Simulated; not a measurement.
## Molecular dynamics of CH5B

input.yaml

```yaml
crystal:
  periodic: [false, false, false]
  atoms:
    - { symbol: B, position_ang: [0.008735, -0.010122, 0.01764] }
    - { symbol: C, position_ang: [-0.010909, -0.045901, 1.565074] }
    - { symbol: H, position_ang: [-0.925736, -0.517345, 2.004144] }
    - { symbol: H, position_ang: [0.891608, -0.556325, 1.965036] }
    - { symbol: H, position_ang: [-0.020943, 0.991596, 1.939034] }
    - { symbol: H, position_ang: [1.047235, -0.334276, -0.56528] }
    - { symbol: H, position_ang: [-1.025645, 0.334084, -0.539977] }
basis:
  gaussian: { orbitals: def2-SVP }
hamiltonian:
  xc: b3lyp
md:
  timestep: 4.0
  n_steps: 40
  ensemble: nve_milne
  temperature: 400.0
  initial_velocities: maxwell_boltzmann
  seed: 188599
```

Command:

```bash
$ dft run input.yaml --threads 1 --pin off --max-ram 2048MiB --backend cpu --events-out ev --progress --plain --runs-dir out
```

It goes on from the last frame of an earlier run, with new velocities.

Output, in part (one step line in 2, the closing report, with atoms numbered from 0):

```
md step     0: t =     0.00 fs  T =   400.0 K  F+E_penalty+E_count = -1793.08427858 eV  E_kin = 0.258520 eV  conserved = -1792.82575858 eV  (20 SCF iters)
md step     2: t =     8.00 fs  T = 12220.1 K  F+E_penalty+E_count = -1788.10646387 eV  E_kin = 7.897857 eV  conserved = -1780.20860716 eV  (27 SCF iters)
md step     4: t =    16.00 fs  T = 232899.3 K  F+E_penalty+E_count = -1773.96145237 eV  E_kin = 150.522802 eV  conserved = -1623.43865085 eV  (49 SCF iters)
md step     6: t =    24.00 fs  T = 307501.4 K  F+E_penalty+E_count = -1763.09035419 eV  E_kin = 198.738173 eV  conserved = -1564.35218092 eV  (714 SCF iters)
md step     8: t =    32.00 fs  T = 380021.9 K  F+E_penalty+E_count = -1763.04995954 eV  E_kin = 245.608157 eV  conserved = -1517.44180276 eV  (314 SCF iters)
md step    10: t =    40.00 fs  T = 438682.8 K  F+E_penalty+E_count = -1758.66513543 eV  E_kin = 283.520666 eV  conserved = -1475.14446897 eV  (379 SCF iters)
md step    12: t =    48.00 fs  T = 282601.3 K  F+E_penalty+E_count = -1757.90149366 eV  E_kin = 182.645216 eV  conserved = -1575.25627779 eV  (524 SCF iters)
md step    14: t =    56.00 fs  T = 381566.9 K  F+E_penalty+E_count = -1757.79817958 eV  E_kin = 246.606695 eV  conserved = -1511.19148465 eV  (542 SCF iters)
md step    16: t =    64.00 fs  T = 417445.2 K  F+E_penalty+E_count = -1757.74016601 eV  E_kin = 269.794835 eV  conserved = -1487.94533088 eV  (530 SCF iters)
md step    18: t =    72.00 fs  T = 282366.3 K  F+E_penalty+E_count = -1757.71456784 eV  E_kin = 182.493330 eV  conserved = -1575.22123736 eV  (547 SCF iters)
md step    20: t =    80.00 fs  T = 381306.0 K  F+E_penalty+E_count = -1757.69200774 eV  E_kin = 246.438062 eV  conserved = -1511.25394615 eV  (598 SCF iters)
md step    22: t =    88.00 fs  T = 417239.6 K  F+E_penalty+E_count = -1757.67411210 eV  E_kin = 269.661947 eV  conserved = -1488.01216483 eV  (682 SCF iters)
md step    24: t =    96.00 fs  T = 282311.9 K  F+E_penalty+E_count = -1757.66389253 eV  E_kin = 182.458199 eV  conserved = -1575.20569381 eV  (657 SCF iters)
md step    26: t =   104.00 fs  T = 381199.2 K  F+E_penalty+E_count = -1757.65354604 eV  E_kin = 246.369013 eV  conserved = -1511.28453273 eV  (560 SCF iters)
md step    28: t =   112.00 fs  T = 417170.5 K  F+E_penalty+E_count = -1757.64468292 eV  E_kin = 269.617307 eV  conserved = -1488.02737614 eV  (645 SCF iters)
md step    30: t =   120.00 fs  T = 282300.2 K  F+E_penalty+E_count = -1757.63912107 eV  E_kin = 182.450615 eV  conserved = -1575.18850625 eV  (655 SCF iters)
md step    32: t =   128.00 fs  T = 381143.9 K  F+E_penalty+E_count = -1757.63313297 eV  E_kin = 246.333269 eV  conserved = -1511.29986377 eV  (447 SCF iters)
md step    34: t =   136.00 fs  T = 417146.0 K  F+E_penalty+E_count = -1757.62781818 eV  E_kin = 269.601444 eV  conserved = -1488.02637432 eV  (610 SCF iters)
md step    36: t =   144.00 fs  T = 282302.1 K  F+E_penalty+E_count = -1757.62430921 eV  E_kin = 182.451816 eV  conserved = -1575.17249285 eV  (474 SCF iters)
md step    38: t =   152.00 fs  T = 381111.8 K  F+E_penalty+E_count = -1757.62039410 eV  E_kin = 246.312576 eV  conserved = -1511.30781808 eV  (572 SCF iters)
md step    40: t =   160.00 fs  T = 417140.1 K  F+E_penalty+E_count = -1757.61684727 eV  E_kin = 269.597628 eV  conserved = -1488.01921878 eV  (2776 SCF iters)
Total energy: -1757.61784297 eV, -64.5912643731 hartree
Atom 0 at   -28.109648    -3.230151   -12.723377 Å, force     0.000345    -0.000043    -0.000130 eV/Å
Atom 1 at    16.470814     8.555910    12.927714 Å, force     0.000058    -0.000062     0.000031 eV/Å
Atom 2 at  -106.816750   -75.557404    67.170958 Å, force     0.000020     0.000011    -0.000017 eV/Å
Atom 3 at    25.938808   -14.956221    17.832067 Å, force    -0.000105     0.000204     0.000006 eV/Å
Atom 4 at    24.763768    54.029075    71.269495 Å, force    -0.000011    -0.000130    -0.000112 eV/Å
Atom 5 at   136.284823   -24.429360  -104.484600 Å, force    -0.000018    -0.000001     0.000011 eV/Å
Atom 6 at    24.952371    -7.132483   -45.741193 Å, force    -0.000289     0.000021     0.000210 eV/Å
Dipole moment:   -13.931662     3.414631    -3.708842 e Å
```

All steps were run. The conserved energy changed by up to 45000 meV per atom, so the integration failed: the time step of 4 fs is too long for the fastest motions that this run met, and the later frames carry no physical meaning.

Parted: B1–C2 1.55 → 52.77 Å, B1–H6 1.23 → 189.46 Å, B1–H7 1.22 → 62.62 Å, C2–H3 1.12 → 158.80 Å, C2–H4 1.11 → 25.82 Å, C2–H5 1.10 → 74.43 Å. It ends as B + C + H + H + H + H + H. Pairs count as bonded within 1.25 times the sum of covalent radii (0.12 Å more for H–H).

Last frame:

```xyz
7
Properties=species:S:1:pos:R:3
B -28.110 -3.230 -12.723
C 16.471 8.556 12.928
H -106.817 -75.557 67.171
H 25.939 -14.956 17.832
H 24.764 54.029 71.269
H 136.285 -24.429 -104.485
H 24.952 -7.133 -45.741
```

Time of the run: 78 s on 1 thread of AMD EPYC 9R45 96-Core Processor (Zen 5) (shared host), peak memory 0.13 GiB.
